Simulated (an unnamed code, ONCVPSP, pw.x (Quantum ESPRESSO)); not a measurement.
**Equation-of-state test of one ONCV potential (Cm)**

* Element: Cm
* Generator: ONCVPSP 4.0.1
* Type: optimised norm-conserving Vanderbilt (ONCV)
* Functional: PBE
* Relativity: scalar-relativistic
* Frozen core: [Xe] 4f14 5d10
* Valence charge: 18
* Reference configuration: 5f7 6s2 6p6 6d1 7s0.5 (charge +1.5)
* Partial waves: 6s+7s: rc 2.45 bohr, ncon 3, nbas 7, qcut 4.5 1/bohr, 2 projectors; 6p: rc 1.80 bohr, ncon 4, nbas 7, qcut 4.4 1/bohr, 2 projectors, debl 2.2 Ha; 6d: rc 3.30 bohr, ncon 3, nbas 7, qcut 5 1/bohr, 2 projectors, debl 1.3 Ha; 5f: rc 1.70 bohr, ncon 4, nbas 8, qcut 8.8 1/bohr, local
* Local potential: the f channel
* Core correction: Teter function, fcfact 2.25, rcfact 1.05

Atomic tests: cutoffs needed: 37 Ha and 50 Ha (the cutoffs (Ha) at which the residual kinetic energy of the hardest occupied pseudo-wave falls to 1 and 0.1 mHa per electron); ghost test: ghosts flagged at negative energy: s at -60.0 eV, p at -538.8 eV; GHOST(+) flagged for d at 84.2 eV, p at 308.6 eV; a true bound ghost makes a file unfit for plane-wave use; largest excitation error: +139 meV (all-electron minus pseudo) for 5f6 6s2 6p6 6d2 7s2, out of 4 test configurations.

Crystal test: fcc Cm in pw.x 7.5, no spin, 12³ k-points, Fermi–Dirac smearing 0.01 Ry, cutoffs 120/480 Ry. The reference is all-electron LAPW (unnamed code) with the same functional, mesh and smearing; V0 and B0 come from Birch–Murnaghan fits to the pressures at five volumes. Errors are pseudo minus all-electron; Δ is the rms difference of the E(V) curves that follow from these fits, minima aligned, over ±6 % about the mean V0. Mesh and smearing are coarse, so the numbers serve the comparison and aren't converged zero-temperature values; the lattice is a test structure that the element need not adopt. Spin polarisation and strong correlation are left out, which matters for this element.

```
V (Å³/atom)  P all-electron (GPa)  P pseudo (GPa)
     28.474                -12.41         -801.07
     29.224                -12.18         -783.99
     29.973                -11.93         -767.84
     30.722                -11.68         -751.73
     31.472                -11.41         -733.72
```

The all-electron pressure does not pass through zero within these volumes, so pressures are compared.

Pseudopotential: converged, but broken (pressure over 100 GPa off). Note: ghosts flagged at negative energy: s at -60.0 eV, p at -538.8 eV; GHOST(+) flagged for d at 84.2 eV, p at 308.6 eV. A true bound ghost makes a file unfit for plane-wave use. A pressure error of this size marks a broken potential; the numbers have no physical meaning.

At the middle volume, how do free energy and pressure move when the wave cutoff is lowered (ecutrho kept at four times it)?

```json
{"cutoff (Ry)": "54", "shift of F (meV/atom)": "+544254.4", "shift of P (GPa)": "+420.52"}
```

The run at the middle volume (72 k-points, 16 iterations) took about 1.8 min on one core of a shared host (Intel(R) Xeon(R) Platinum 8488C, 192 threads, 1488 GiB, load 54).
